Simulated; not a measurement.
Input file:

```yaml
crystal:
  periodic: [false, false, false]
  atoms:
    - {symbol: W, position_ang: [0.000000, 0.000000, 0.000000]}
    - {symbol: H, position_ang: [1.052537, 0.946373, 0.945380]}
    - {symbol: H, position_ang: [-1.055695, -0.942936, 0.945293]}
    - {symbol: H, position_ang: [-1.051305, 0.944302, -0.948815]}
    - {symbol: H, position_ang: [1.054463, -0.947739, -0.941858]}
basis:
  gaussian: {orbitals: def2-SVP}
magnetization: {spin_polarized: false, initial_magnetization: 2}
correlation: {method: fic_mrcisd_q, electrons: outside_noble_gas, active_space: {window: {electrons: 10, orbitals: 10}, shells: [{species: H, l: s, shell: 1}, {species: W, l: s, shell: 6}, {species: W, l: d, shell: 5}]}}
```

```sh
$ dft run in.yaml --threads 2 --pin off --events-out ev --progress --plain --max-ram 24576MiB --backend cuda --devices 0, --max-vram 18GiB
```

**Question.** Roughly how long does this take on 2 threads of AMD EPYC 7R13 with a shared H100 80 GB, shared host, and how much host memory?

**Answer.** 15 s wall and 0.84 GiB.

```
979 factors; integrals over basis functions are off by at most 1.8e-7 eV
mean field evaluation 1: about -1865.6641 eV, gradient 1.3e1 eV
mean field evaluation 2: about -1865.6692 eV, gradient 1.3e1 eV
mean field evaluation 4: about -1866.5973 eV, gradient 1.8e0 eV
mean field evaluation 8: about -1866.6201 eV, gradient 5.3e-4 eV
mean field evaluation 16: about -1863.9313 eV, gradient 1.4e-1 eV
mean field evaluation 32: about -1864.6640 eV, gradient 2.1e-2 eV
mean field evaluation 64: about -1866.6072 eV, gradient 7.3e-1 eV
mean field -1866.62013363 eV, -68.5970246703 hartree, gradient 2.4e-6 eV, S^2 2.000000; 9 other end points of the search recorded, 0 dependent functions left out
reference -1866.62013363 eV, -68.5970246703 hartree; 10, 8 occupied and 42, 44 virtual orbitals, 979 factors
state -1868.71951975 eV, -68.6741756873 hartree
contracted CI cycle   1: correlation 0.00000000 eV, 0.0000000000 hartree, residual 1.48e1 eV
contracted CI cycle   2: correlation -3.13018553 eV, -0.1150321964 hartree, residual 2.85e0 eV
contracted CI cycle   3: correlation -3.26328420 eV, -0.1199234824 hartree, residual 6.70e-1 eV
contracted CI cycle   4: correlation -3.27162975 eV, -0.1202301756 hartree, residual 1.78e-1 eV
contracted CI cycle   5: correlation -3.27220372 eV, -0.1202512689 hartree, residual 5.18e-2 eV
contracted CI cycle   6: correlation -3.27225678 eV, -0.1202532185 hartree, residual 1.57e-2 eV
contracted CI cycle   7: correlation -3.27226133 eV, -0.1202533858 hartree, residual 4.66e-3 eV
contracted CI cycle   8: correlation -3.27226173 eV, -0.1202534006 hartree, residual 1.42e-3 eV
state -1868.71951975 eV, -68.6741756873 hartree; corrected -1872.18837074 eV, -68.8016536099 hartree
Total energy: -1872.18837074 eV, -68.8016536099 hartree
Checks for a lower state left out: starts, orbital_swaps
```
